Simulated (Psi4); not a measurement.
**singlet SiNH3Cl+ at 4 levels**

We compute a comparison of 4 runs (BLYP/6-311+G**, PBE/6-311+G**, SVWN5/6-311+G**, TPSS/6-311+G**) of singlet SiNH3Cl+. 

Program for the calculation: Psi4 1.11.

**1. The structure to begin with**

SiNH3Cl+: 6 atoms, total charge +1, spin state singlet. SMILES of the parent species: `[NH][SiH2]Cl`. The shape is that of a PBE0-D4/def2-TZVP optimisation. This is one conformer, not always the lowest. That shape belongs to the parent species and isn't relaxed for this state.

Bond lengths: N1–Si2 1.739 Å, Si2–Cl3 2.043 Å, N1–H4 1.023 Å, Si2–H5 1.485 Å, Si2–H6 1.485 Å. Angles: N1–Si2–Cl3 109.2°, N1–Si2–H5 110.2°, N1–Si2–H6 110.2°, Cl3–Si2–H5 108.0°, Cl3–Si2–H6 108.0°, Si2–N1–H4 112.4°, H5–Si2–H6 111.2°.

**2. Energy and forces at BLYP/6-311+G(d,p) (run 1)**

job.py

```python
import psi4

psi4.set_memory(1600000000)
psi4.set_num_threads(1)
psi4.core.set_output_file('run.log', False)

m = psi4.geometry("""
1 1
N     -1.120700    -0.619300    -0.515800
Si     0.327700     0.083100     0.143100
Cl     1.532200    -1.405400     0.854900
H     -1.761400     0.086800    -0.887700
H      1.072900     0.808700    -0.916500
H     -0.008600     0.982100     1.275900
units angstrom
symmetry c1
no_reorient
no_com
""")

psi4.set_options({
    'basis': '6-311+G**',
    'puream': True,
    'e_convergence': 1e-09,
    'd_convergence': 1e-08,
    'scf_type': 'pk',
    'dft_radial_points': 99,
    'dft_spherical_points': 590,
})

E, wfn = psi4.gradient("BLYP", return_wfn=True)
psi4.oeprop(wfn, "LOWDIN_CHARGES", "QUADRUPOLE", "MULLIKEN_CHARGES", title="BLYP")
print('gradient / Eh bohr^-1')
print(E.np.round(6))
print(f'energy = {wfn.energy():.10f} Eh')
```

The run is started by

```bash
$ python job.py
```

run.log:

```text
[...]
  Running in c1 symmetry.
[...]
  Nuclear repulsion =  140.520318011058436
[...]
  Multiplicity = 1
[...]
  Nalpha       = 20
  Nbeta        = 20
[...]
    Number of basis functions: 100
[...]
   @RKS iter   1:  -804.62722766126330    1.24740e+00   1.31905e-02 DIIS/ADIIS
[...]
   @RKS iter  23:  -805.85754531891644   -1.36424e-12   2.79572e-09 DIIS
[...]
  @RKS Final Energy:  -805.85754531891644
   => Energetics <=
    Nuclear Repulsion Energy =            140.5203180110584356
    One-Electron Energy =               -1382.1907595396219222
    Two-Electron Energy =                 492.6275482873070359
    DFT Exchange-Correlation Energy =     -56.8146520776599857
    Empirical Dispersion Energy =           0.0000000000000000
    VV10 Nonlocal Energy =                  0.0000000000000000
    Total Energy =                       -805.8575453189164364
[...]
  -Total Gradient:
     Atom            X                  Y                   Z
    ------   -----------------  -----------------  -----------------
       1        0.000870453516    -0.002451916936     0.000621772506
       2       -0.010134503501     0.021300278538    -0.006680316679
       3       -0.008745642903    -0.000281173676    -0.004291715108
       4        0.013490239017    -0.007261248906     0.007229794988
       5       -0.002278190560    -0.004923228808     0.010734576223
       6        0.006777272038    -0.006376426442    -0.007624657763
[...]
 Multipole Moments:
 ------------------------------------------------------------------------------------
     Multipole            Electronic (a.u.)      Nuclear  (a.u.)        Total (a.u.)
 ------------------------------------------------------------------------------------
 L = 1.  Multiply by 2.5417464519 to convert [e a0] to [Debye]
 Dipole X            :        -41.6030724           41.7500972            0.1470248
 Dipole Y            :         48.1175506          -47.5944532            0.5230974
 Dipole Z            :        -23.4199463           23.4284466            0.0085002
 Magnitude           :                                                    0.5434330
 L = 2.  Multiply by 1.3450342976 to convert [e a0^2] to [Debye ang]
 Quadrupole XX       :       -211.7383922          194.4757128          -17.2626794
 Quadrupole XY       :        107.4498452         -109.4927921           -2.0429470
[...]
```

The script printed:

```text
gradient / Eh bohr^-1
[[ 0.00087  -0.002452  0.000622]
 [-0.010135  0.0213   -0.00668 ]
 [-0.008746 -0.000281 -0.004292]
 [ 0.01349  -0.007261  0.00723 ]
 [-0.002278 -0.004923  0.010735]
 [ 0.006777 -0.006376 -0.007625]]
energy = -805.8575453189 Eh
```

Wall time 18 s (1 thread of Intel Xeon 6975P-C (Granite Rapids), shared host); peak memory 0.79 GiB.

**3. The energy at PBE/6-311+G(d,p) (run 2)**

clh3nsi.dat

```
memory 1600 mb

molecule {
  1 1
  N     -2.11781607    -1.17030739    -0.97472074
  Si     0.61926325     0.15703624     0.27041981
  Cl     2.89543837    -2.65582110     1.61552686
  H     -3.32856360     0.16402823    -1.67750988
  H      2.02748716     1.52822152    -1.73193399
  H     -0.01625164     1.85590003     2.41110156
  units bohr
  symmetry c1
}

set {
  basis                6-311+G**
  puream               true
  e_convergence        1e-09
  d_convergence        1e-08
  scf_type             pk
  dft_radial_points    99
  dft_spherical_points 590
}

energy_value, wavefunction = energy("pbe", return_wfn=True)
oeprop(wavefunction, "DIPOLE", "MAYER_INDICES", "WIBERG_LOWDIN_INDICES")
print_variables()
```

The run is started by

```bash
$ psi4 clh3nsi.dat clh3nsi.out -n 1
```

clh3nsi.out:

```text
[...]
  Running in c1 symmetry.
[...]
  Nuclear repulsion =  140.520317975682104
[...]
  Multiplicity = 1
[...]
  Nalpha       = 20
  Nbeta        = 20
[...]
    Number of basis functions: 100
[...]
   @RKS iter   1:  -804.29271218078895    1.20842e+00   1.27169e-02 DIIS/ADIIS
[...]
   @RKS iter  25:  -805.46454261558131   -3.63798e-12   4.20430e-09 DIIS
[...]
    Orbital Energies [Eh]
    ---------------------
    Doubly Occupied:
       1A   -100.931856     2A    -65.692524     3A    -14.302006
       4A     -9.424141     5A     -7.247720     6A     -7.243392
       7A     -7.239329     8A     -5.350562     9A     -3.761634
      10A     -3.760387    11A     -3.759768    12A     -1.034885
      13A     -0.990991    14A     -0.747412    15A     -0.658881
      16A     -0.612781    17A     -0.595027    18A     -0.521560
      19A     -0.519292    20A     -0.514030
[...]
  @RKS Final Energy:  -805.46454261558131
   => Energetics <=
    Nuclear Repulsion Energy =            140.5203179756821044
    One-Electron Energy =               -1382.1757396048528790
    Two-Electron Energy =                 492.5930535374776582
    DFT Exchange-Correlation Energy =     -56.4021745238881138
    Empirical Dispersion Energy =           0.0000000000000000
    VV10 Nonlocal Energy =                  0.0000000000000000
    Total Energy =                       -805.4645426155813084
[...]
 Multipole Moments:
 ------------------------------------------------------------------------------------
     Multipole            Electronic (a.u.)      Nuclear  (a.u.)        Total (a.u.)
 ------------------------------------------------------------------------------------
 L = 1.  Multiply by 2.5417464519 to convert [e a0] to [Debye]
 Dipole X            :          2.2191043           -3.1561660           -0.9370617
 Dipole Y            :         -2.5216766            4.3344350            1.8127584
 Dipole Z            :          1.2939894           -1.8995543           -0.6055649
 Magnitude           :                                                    2.1285879
[...]
```

Wall time 19 s (1 thread of Intel Xeon 6975P-C (Granite Rapids), shared host); peak memory 0.78 GiB.

**4. Energy and gradient at SVWN5/6-311+G(d,p) (run 3)**

job.dat

```
memory 1.6 GB

molecule {
  1 1
  N     -1.120700    -0.619300    -0.515800
  Si     0.327700     0.083100     0.143100
  Cl     1.532200    -1.405400     0.854900
  H     -1.761400     0.086800    -0.887700
  H      1.072900     0.808700    -0.916500
  H     -0.008600     0.982100     1.275900
  symmetry c1
}

set globals {
  basis 6-311+G**
  puream true
  e_convergence 1e-09
  d_convergence 1e-08
  scf_type pk
  dft_radial_points 99
  dft_spherical_points 590
}

e_tot = gradient('scf', dft_functional={"name": "SVWN5", "x_functionals": {"LDA_X": {}}, "c_functionals": {"LDA_C_VWN": {}}})
```

The run is started by

```bash
$ psi4 -n 1 job.dat job.out
```

job.out:

```text
[...]
  Running in c1 symmetry.
[...]
  Nuclear repulsion =  140.520318011058436
[...]
  Multiplicity = 1
[...]
  Nalpha       = 20
  Nbeta        = 20
[...]
    Number of basis functions: 100
[...]
   @RKS iter   1:  -801.59922799466835    1.22948e+00   1.29134e-02 DIIS/ADIIS
[...]
   @RKS iter  20:  -802.76802299659357   -3.17186e-11   9.20630e-09 DIIS
[...]
    Orbital Energies [Eh]
    ---------------------
    Doubly Occupied:
       1A   -100.593043     2A    -65.413371     3A    -14.174057
       4A     -9.391760     5A     -7.250745     6A     -7.246492
       7A     -7.242246     8A     -5.319761     9A     -3.759865
      10A     -3.758466    11A     -3.758192    12A     -1.028638
      13A     -0.991645    14A     -0.750035    15A     -0.659219
      16A     -0.616348    17A     -0.599435    18A     -0.524259
      19A     -0.523266    20A     -0.515875
[...]
  @RKS Final Energy:  -802.76802299659357
   => Energetics <=
    Nuclear Repulsion Energy =            140.5203180110584356
    One-Electron Energy =               -1381.9469315866256238
    Two-Electron Energy =                 492.2533043915190092
    DFT Exchange-Correlation Energy =     -53.5947138125453364
    Empirical Dispersion Energy =           0.0000000000000000
    VV10 Nonlocal Energy =                  0.0000000000000000
    Total Energy =                       -802.7680229965935723
[...]
 Multipole Moments:
 ------------------------------------------------------------------------------------
     Multipole            Electronic (a.u.)      Nuclear  (a.u.)        Total (a.u.)
 ------------------------------------------------------------------------------------
 L = 1.  Multiply by 2.5417464519 to convert [e a0] to [Debye]
 Dipole X            :          2.2784510           -3.1561660           -0.8777150
 Dipole Y            :         -2.4493345            4.3344350            1.8851005
 Dipole Z            :          1.3175401           -1.8995543           -0.5820142
 Magnitude           :                                                    2.1593351
[...]
  -Total Gradient:
     Atom            X                  Y                   Z
    ------   -----------------  -----------------  -----------------
       1       -0.016762755488    -0.007267444003    -0.007695078468
       2       -0.000304443819     0.043851330556    -0.003614429374
       3       -0.000043407897    -0.011153775582     0.000860261753
       4        0.014959676814    -0.009457195075     0.008128061962
       5       -0.004757554425    -0.007049118864     0.012959761142
       6        0.006887781005    -0.008917754963    -0.010649267182
[...]
```

It took 12 s on 1 thread of Intel Xeon 6975P-C (Granite Rapids), shared host; peak memory 0.6 GiB.

**5. Energy and forces at TPSS/6-311+G(d,p) (run 4)**

input.inp

```
memory 1600 mb

molecule {
  1 1
  N     -1.120700    -0.619300    -0.515800
  Si     0.327700     0.083100     0.143100
  Cl     1.532200    -1.405400     0.854900
  H     -1.761400     0.086800    -0.887700
  H      1.072900     0.808700    -0.916500
  H     -0.008600     0.982100     1.275900
  symmetry c1
  no_reorient
  no_com
}

set {
  reference            rks
  puream               true
  e_convergence        1e-09
  d_convergence        1e-08
  scf_type             pk
  dft_radial_points    99
  dft_spherical_points 590
}

e, wfn = gradient("tpss/6-311+G**", return_wfn=True)
oeprop(wfn, "MAYER_INDICES", "DIPOLE", "LOWDIN_CHARGES", title="TPSS")
print_variables()
```

The run is started by

```bash
$ psi4 -i input.inp -o input.out -n 1
```

input.out:

```text
[...]
  Running in c1 symmetry.
[...]
  Nuclear repulsion =  140.520318011058436
[...]
  Multiplicity = 1
[...]
  Nalpha       = 20
  Nbeta        = 20
[...]
    Number of basis functions: 100
[...]
   @RKS iter   1:  -804.79154831367532    1.13731e+00   1.23823e-02 ADIIS/DIIS
[...]
   @RKS iter  21:  -805.92280916002301   -3.21734e-11   3.23889e-09 DIIS
[...]
    Orbital Energies [Eh]
    ---------------------
    Doubly Occupied:
       1A   -101.250070     2A    -65.963681     3A    -14.430793
       4A     -9.485827     5A     -7.264955     6A     -7.260502
       7A     -7.256808     8A     -5.410497     9A     -3.785862
      10A     -3.784882    11A     -3.783545    12A     -1.059803
      13A     -1.003150    14A     -0.756460    15A     -0.670585
      16A     -0.619045    17A     -0.598298    18A     -0.531636
      19A     -0.519746    20A     -0.517822
[...]
  @RKS Final Energy:  -805.92280916002301
   => Energetics <=
    Nuclear Repulsion Energy =            140.5203180110584356
    One-Electron Energy =               -1382.2151711062879258
    Two-Electron Energy =                 492.6659113031898869
    DFT Exchange-Correlation Energy =     -56.8938673679833258
    Empirical Dispersion Energy =           0.0000000000000000
    VV10 Nonlocal Energy =                  0.0000000000000000
    Total Energy =                       -805.9228091600230073
[...]
  -Total Gradient:
     Atom            X                  Y                   Z
    ------   -----------------  -----------------  -----------------
       1        0.001335581992    -0.003826638677     0.000959928719
       2       -0.016381705828     0.023377025547    -0.009925807908
       3       -0.003860597819    -0.005492870738    -0.001470146321
       4        0.012370052575    -0.006109153074     0.006586166469
       5       -0.000447993546    -0.003378657275     0.009416848366
       6        0.006950706597    -0.004566231486    -0.005584014087
[...]
 Multipole Moments:
 ------------------------------------------------------------------------------------
     Multipole            Electronic (a.u.)      Nuclear  (a.u.)        Total (a.u.)
 ------------------------------------------------------------------------------------
 L = 1.  Multiply by 2.5417464519 to convert [e a0] to [Debye]
 Dipole X            :        -41.7048825           41.7500972            0.0452147
 Dipole Y            :         48.1228287          -47.5944532            0.5283755
 Dipole Z            :        -23.4705820           23.4284466           -0.0421355
 Magnitude           :                                                    0.5319778
[...]
```

Wall time 42 s (1 thread of Intel Xeon 6975P-C (Granite Rapids), shared host); peak memory 0.79 GiB.

**6. The series**

```csv
run,level,task,energy (Eh),HOMO energy (eV),LUMO energy (eV),HOMO–LUMO gap (eV),wall time
1,BLYP/6-311+G**,gradient,-805.857545,-13.85,-13.62,0.23,18 s
2,PBE/6-311+G**,energy,-805.464543,-13.99,-13.75,0.23,19 s
3,SVWN5/6-311+G**,gradient,-802.768023,-14.04,-13.84,0.19,12 s
4,TPSS/6-311+G**,gradient,-805.922809,-14.09,-13.80,0.29,42 s
```

**7. Results**

```
                       quantity          value
            run 4: total energy  -805.92281 Eh
             run 4: HOMO energy      -14.09 eV
             run 4: LUMO energy      -13.80 eV
           run 4: HOMO–LUMO gap        0.29 eV
run 4: largest force on an atom     1.554 eV/Å
```

**Reading.** The HOMO–LUMO gap runs from 0.19 eV (SVWN5/6-311+G**) to 0.29 eV (TPSS/6-311+G**). Totals of different functionals can't be ranked against each other. All runs together took 90 s, the longest 42 s.
